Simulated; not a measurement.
BeH, multiplicity 2 (the spin of the measured ground state), most abundant isotopes (1.0078 and 9.0122 u). Constants from fifth-degree fits in 1/R to seven points on the lowest solution found; no spin–orbit coupling, no relativity up to Kr; ω_e x_e and α_e move by some per cent with the fit.

Frozen-core correlation. CBS(a, b) extrapolates the correlation energy as X⁻³ and adds the Hartree–Fock energy of set b.

Programs: an electronic-structure code (Gaussian basis) for Hartree–Fock, density functionals and correlated methods. Values without a source in brackets are computed.

```tsv
level	r_e (Å)	ω_e (cm⁻¹)	ω_e x_e (cm⁻¹)	α_e (cm⁻¹)
PBE/def2-TZVPP	1.3625	1974.5	33.8	0.287
CCSD(T)/CBS(aug-cc-pVQZ, aug-cc-pV5Z)	1.3456	2054.6	37.0	0.305
```

Q: Predict ω_e, ω_e x_e, B_e and the fall in zero-point energy on putting deuterium (2.014102 u) for H, at CCSD(T)/CBS(aug-cc-pVQZ, aug-cc-pV5Z).

A: 
The curve stays; ρ = √(μ_H/μ_D) = √(0.90646/1.64620) = 0.74205. ω_e scales with ρ: 1525 cm⁻¹; ω_e x_e and B_e with ρ²: 20.4 and 5.656 cm⁻¹. The zero-point energy falls by 261 cm⁻¹, by which D₀ of the deuteride is larger.

The program is a code for electronic structure.
